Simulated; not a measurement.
# Width of the whole s-p valence band of diamond-structure Si at several levels of theory

No measured width is given here.

```
level (code)           value (eV)  cell (Å³/atom)
---------------------  ----------  --------------
LDA                11.97           20.01
BLYP               11.87           20.01
PBE                11.96           20.01
PBEsol             11.99           20.01
revPBE             11.71           20.73
PBE-D3(BJ)         12.00           19.92
PBE-D4             12.01           19.89
r²SCAN             12.54           20.01
r²SCAN-D4          12.54           20.00
r²SCAN+rVV10       12.53           20.07
HSE06              13.29           20.01
Hartree–Fock       17.10           20.01
```

Widths are read from band energies on the run's k points.  Values are at the measured cell; revPBE at the level's own relaxed cell; PBE-D3(BJ) at the level's own equilibrium cell; PBE-D4 at the level's own equilibrium cell; r²SCAN-D4 at the level's own relaxed cell; r²SCAN+rVV10 at the level's own relaxed cell. Cutoffs and k meshes differ between the levels. The program's density-functional and Hartree–Fock values are scalar-relativistic unless marked +SOC, with PAW data made under PBE.

The program is a code for electronic structure.
